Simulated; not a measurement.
## How the smallest direct gap on the k points sampled of wurtzite CdS moves with the method

No measured value is used here.

```json
[
 {"level (code)": "LDA+SOC", "value (eV)": "0.93"},
 {"level (code)": "BLYP", "value (eV)": "1.18"},
 {"level (code)": "PBE+SOC", "value (eV)": "1.22"},
 {"level (code)": "PBEsol+SOC", "value (eV)": "1.08"},
 {"level (code)": "RPBE", "value (eV)": "1.42"},
 {"level (code)": "r²SCAN+SOC", "value (eV)": "1.68"},
 {"level (code)": "HSE06+SOC", "value (eV)": "2.24"}
]
```

Computed values are for a static lattice. Spin–orbit coupling is included only where a level's name says +SOC; with heavier elements it mostly lowers gaps and can invert bands.  Values are at the measured cell (atoms relaxed with PBEsol). Cutoffs and k meshes differ between the levels. The program's density-functional and Hartree–Fock values are scalar-relativistic unless marked +SOC, with PAW data made under PBE.

The program is an electronic-structure code.
